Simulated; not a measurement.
Nudged elastic band run: BFH$_{4}$

Input file:

```yaml
crystal:
  periodic: [false, false, false]
  atoms:
    - { symbol: B, position_ang: [0.001381, 0.077786, 0.063886] }
    - { symbol: H, position_ang: [-0.006914, 0.51912, 1.200467] }
    - { symbol: H, position_ang: [1.039616, 0.130615, -0.545486] }
    - { symbol: H, position_ang: [-1.04327, 0.068682, -0.536639] }
    - { symbol: F, position_ang: [0.057718, -1.728156, 0.630886] }
    - { symbol: H, position_ang: [0.057369, -1.470646, 1.547287] }
basis:
  gaussian: { orbitals: "6-31G*" }
hamiltonian:
  xc: pbe
neb:
  order_check: false
  images: 7
  f_tol: 0.03
  max_iterations: 60
  final_atoms:
    - { symbol: B, position_ang: [0.01545922, -0.49102274, -0.59085394] }
    - { symbol: H, position_ang: [0.00384839, 0.25738792, 2.32842633] }
    - { symbol: H, position_ang: [1.06699535, 0.09810252, -0.66268915] }
    - { symbol: H, position_ang: [-1.06808657, 0.03843459, -0.6504068] }
    - { symbol: F, position_ang: [0.05327855, -1.81386718, -0.44250814] }
    - { symbol: H, position_ang: [0.03440505, -0.49163411, 2.3784327] }
  initial_path:
    images:
      - { positions_ang: [[0.001381, 0.077786, 0.063886], [-0.006914, 0.51912, 1.200467], [1.039616, 0.130615, -0.545486], [-1.04327, 0.068682, -0.536639], [0.057718, -1.728156, 0.630886], [0.057369, -1.470646, 1.547287]] }
      - { positions_ang: [[0.00039037, 0.05964051, 0.04928803], [-0.00549373, 0.38540923, 1.28668809], [1.03655724, 0.10272596, -0.5566832], [-1.04084902, 0.05339154, -0.5496359], [0.06182502, -1.68039008, 0.59699301], [0.05347013, -1.32337615, 1.53375097]] }
      - { positions_ang: [[-0.00060026, 0.04149501, 0.03469007], [-0.00407346, 0.25169845, 1.37290918], [1.03349847, 0.07483692, -0.56788039], [-1.03842805, 0.03810109, -0.5626328], [0.06593204, -1.63262417, 0.56310002], [0.04957126, -1.17610631, 1.52021493]] }
      - { positions_ang: [[-0.00159089, 0.02334952, 0.0200921], [-0.00265319, 0.11798768, 1.45913026], [1.03043971, 0.04694788, -0.57907759], [-1.03600707, 0.02281063, -0.5756297], [0.07003906, -1.58485825, 0.52920703], [0.04567239, -1.02883646, 1.5066789]] }
      - { positions_ang: [[-0.00258152, 0.00520403, 0.00549414], [-0.00123291, -0.01572309, 1.54535135], [1.02738094, 0.01905884, -0.59027479], [-1.0335861, 0.00752017, -0.5886266], [0.07414608, -1.53709234, 0.49531404], [0.04177352, -0.88156662, 1.49314287]] }
      - { positions_ang: [[0.00192866, -0.11885266, -0.14359288], [3.741e-05, 0.05255466, 1.7411201], [1.03728454, 0.03881976, -0.60837838], [-1.04221122, 0.01524878, -0.60407165], [0.0689292, -1.60628605, 0.26085849], [0.0399314, -0.78408349, 1.71446532]] }
      - { positions_ang: [[0.00643885, -0.24290936, -0.2926799], [0.00130774, 0.12083241, 1.93688884], [1.04718815, 0.05858068, -0.62648197], [-1.05083634, 0.02297738, -0.6195167], [0.06371232, -1.67547976, 0.02640295], [0.03808928, -0.68660036, 1.93578778]] }
      - { positions_ang: [[0.01094903, -0.36696605, -0.44176692], [0.00257807, 0.18911016, 2.13265759], [1.05709175, 0.0783416, -0.64458556], [-1.05946146, 0.03070599, -0.63496175], [0.05849544, -1.74467347, -0.2080526], [0.03624717, -0.58911723, 2.15711024]] }
      - { positions_ang: [[0.01545922, -0.49102274, -0.59085394], [0.00384839, 0.25738792, 2.32842633], [1.06699535, 0.09810252, -0.66268915], [-1.06808657, 0.03843459, -0.6504068], [0.05327855, -1.81386718, -0.44250814], [0.03440505, -0.49163411, 2.3784327]] }
```

Command:

```bash
$ dft run input.yaml --threads 1 --pin off --max-ram 2048MiB --backend cpu --events-out ev --progress --plain --runs-dir out
```

Output, in part (warnings, iteration lines, the closing report on the highest movable image, with atoms numbered from 0):

```
NEB end point (image 0): max|allowed force component| = 2.501e-2 eV/Å (the criterion of neb.relax_end_points is 1.000e-2)
NEB end point (image 8): max|allowed force component| = 1.822e-2 eV/Å (the criterion of neb.relax_end_points is 1.000e-2)
NEB iter   1: max|band force component| = 5.570e0 eV/Å  barrier→ = 1.5634 eV  barrier← = 2.9513 eV  Δτ_max = 0.2000 Å  (196 SCF iters)
NEB iter   2: max|band force component| = 2.915e0 eV/Å  barrier→ = 0.4589 eV  barrier← = 1.8468 eV  Δτ_max = 0.2000 Å  (197 SCF iters)
NEB iter   3: max|band force component| = 2.851e0 eV/Å  barrier→ = 0.4196 eV  barrier← = 1.8076 eV  Δτ_max = 0.2000 Å  (201 SCF iters)
NEB iter   4: max|band force component| = 7.434e0 eV/Å  barrier→ = 1.0509 eV  barrier← = 2.4389 eV  Δτ_max = 0.0991 Å  (187 SCF iters)
NEB iter   5: max|band force component| = 3.812e0 eV/Å  barrier→ = 0.2812 eV  barrier← = 1.6691 eV  Δτ_max = 0.1759 Å  (176 SCF iters)
NEB iter   6: max|band force component| = 1.797e0 eV/Å  barrier→ = 0.2138 eV  barrier← = 1.6018 eV  Δτ_max = 0.0987 Å  (186 SCF iters)
NEB iter   7: max|band force component| = 4.709e-1 eV/Å  barrier→ = 0.1924 eV  barrier← = 1.5804 eV  CI = image 2  Δτ_max = 0.0573 Å  (177 SCF iters)
NEB iter   8: max|band force component| = 4.857e-1 eV/Å  barrier→ = 0.1883 eV  barrier← = 1.5762 eV  CI = image 2  Δτ_max = 0.0244 Å  (178 SCF iters)
NEB iter   9: max|band force component| = 1.180e-1 eV/Å  barrier→ = 0.1879 eV  barrier← = 1.5758 eV  CI = image 2  Δτ_max = 0.0290 Å  (178 SCF iters)
NEB iter  10: max|band force component| = 1.185e-1 eV/Å  barrier→ = 0.1877 eV  barrier← = 1.5757 eV  CI = image 2  Δτ_max = 0.0146 Å  (170 SCF iters)
NEB iter  11: max|band force component| = 2.997e-2 eV/Å  barrier→ = 0.1878 eV  barrier← = 1.5757 eV  CI = image 2  Δτ_max = 0.0000 Å  (302 SCF iters)
Total energy: -3452.48516566 eV, -126.8764896596 hartree
Atom 0 at     0.008203    -0.159037     0.060876 Å, force     0.001014     0.004353    -0.008898 eV/Å
Atom 1 at     0.001465     0.220453     1.302035 Å, force     0.000295     0.003498    -0.000872 eV/Å
Atom 2 at     1.054121     0.125367    -0.451096 Å, force     0.000439     0.000057     0.000870 eV/Å
Atom 3 at    -1.058399     0.057243    -0.441619 Å, force    -0.000974    -0.000959     0.001148 eV/Å
Atom 4 at     0.062204    -1.748351     0.573483 Å, force    -0.000539     0.008637     0.005630 eV/Å
Atom 5 at     0.038306    -0.898276     1.316723 Å, force    -0.000236    -0.015585     0.002122 eV/Å
Dipole moment:     0.000510     0.022301     0.264925 e Å
```

It converged. A vibrational analysis at the climbing image gives one clearly imaginary mode, 818i cm⁻¹: a first-order saddle point. The orbitals stay closed-shell, which can raise the energy where a bond breaks towards radicals; this wasn't checked here.

Final band (atoms are numbered from 1 in the order of the input):

```csv
image,path coordinate (Å),energy (kJ/mol),B1–H2 (Å),F5–H6 (Å),B1–F5 (Å)
0,0.00,0.0,1.22,0.95,1.89
1,0.38,5.7,1.24,0.98,1.85
2,0.76,18.1,1.30,1.13,1.67
3,1.12,-27.2,1.45,1.49,1.48
4,1.49,-89.0,1.74,1.87,1.37
5,1.86,-117.4,2.05,2.23,1.34
6,2.22,-129.2,2.35,2.58,1.33
7,2.59,-133.1,2.69,2.86,1.33
8,2.96,-133.9,3.01,3.12,1.33
```

Time of the run: 76 s on 1 thread of Arm Neoverse N1, with other jobs on the host, peak memory 0.083 GiB.
